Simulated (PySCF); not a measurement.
Computed spectra and the visible range. Vertical TDDFT excitations of isolated species (PySCF; the level stands beside each; core orbitals frozen in the response), one conformer each, no solvent. Ions are computed without counter-ions or solvent.

1. `O=C=PC1=CC=CO1`
2. `CCC=C1C=CC=C1`
3. `P#Cc1cccs1`
4. `C=CC1=CC=CC(F)=[S+]1`
5. `O=C=Pc1ccoc1`
6. `O=C(O)c1ccc(F)cc1`
7. `C=C/C=C/C=C/C=C`
8. `COC(=O)C1CC1`

For which of them does the calculation put a singlet between 380 and 750 nm?

1 and 5.

1. (B3LYP/def2-SVPD on a GFN2-xTB geometry) 520 nm (f 0.000); 282 nm (f 0.167); 277 nm (f 0.000); 238 nm (f 0.000); 230 nm (f 0.085). S1 lies in the visible range (380 to 750 nm), at 520 nm, dark in the vertical dipole picture (f under 0.0005); light of that wavelength is green, and its complementary colour is purple; a Tamm–Dancoff triplet lies at 594 nm, without intensity as long as spin–orbit coupling is left out.
2. (CAM-B3LYP/def2-SVPD on a GFN2-xTB geometry) 341 nm (f 0.012); 237 nm (f 0.556); 196 nm (f 0.000); 195 nm (f 0.001); 180 nm (f 0.028). No computed singlet lies in the visible range (380 to 750 nm); the lowest, at 341 nm, stands 0.37 eV above its violet end (3.26 eV); a Tamm–Dancoff triplet lies at 510 nm, without intensity as long as spin–orbit coupling is left out.
3. (CAM-B3LYP/def2-SVPD on a GFN2-xTB geometry) 355 nm (f 0.000); 328 nm (f 0.177); 303 nm (f 0.000); 242 nm (f 0.065); 228 nm (f 0.389). No computed singlet lies in the visible range (380 to 750 nm); the lowest, at 355 nm, stands 0.23 eV above its violet end (3.26 eV); a Tamm–Dancoff triplet lies at 535 nm, without intensity as long as spin–orbit coupling is left out.
4. (CAM-B3LYP/def2-SVPD on a GFN2-xTB geometry) 324 nm (f 0.288); 245 nm (f 0.073); 223 nm (f 0.107); 210 nm (f 0.153); 205 nm (f 0.003).
5. (PBE0/def2-SVPD on a GFN2-xTB geometry) 486 nm (f 0.000); 290 nm (f 0.000); 260 nm (f 0.055); 236 nm (f 0.027); 214 nm (f 0.053). S1 lies in the visible range (380 to 750 nm), at 486 nm, dark in the vertical dipole picture (f under 0.0005); light of that wavelength is green-blue, and its complementary colour is orange; a Tamm–Dancoff triplet lies at 568 nm, without intensity as long as spin–orbit coupling is left out.
6. (PBE0/def2-SVPD on a GFN2-xTB geometry) 247 nm (f 0.000); 238 nm (f 0.003); 225 nm (f 0.252); 193 nm (f 0.000); 192 nm (f 0.207).
7. (wB97X-D/def2-SVPD on a GFN2-xTB geometry) 288 nm (f 1.565); 206 nm (f 0.000); 196 nm (f 0.000); 195 nm (f 0.000); 191 nm (f 0.000).
8. (wB97X-D/def2-SVPD on a GFN2-xTB geometry) 204 nm (f 0.000); 155 nm (f 0.315); 152 nm (f 0.031); 150 nm (f 0.008); 148 nm (f 0.146).

Wall-clock times: TDDFT B3LYP/def2-SVPD (11 atoms), 24 s; TDDFT wB97X-D/def2-SVPD (2 runs, 15 to 18 atoms), 38 to 41 s each; TDDFT PBE0/def2-SVPD (2 runs, 11 to 15 atoms), 30 to 54 s each; TDDFT CAM-B3LYP/def2-SVPD (3 runs, 10 to 18 atoms), 48 to 63 s each. They ran on one thread of various Arm Neoverse processors (where recorded). This isn't a like-for-like benchmark. Some hosts were shared with other jobs.
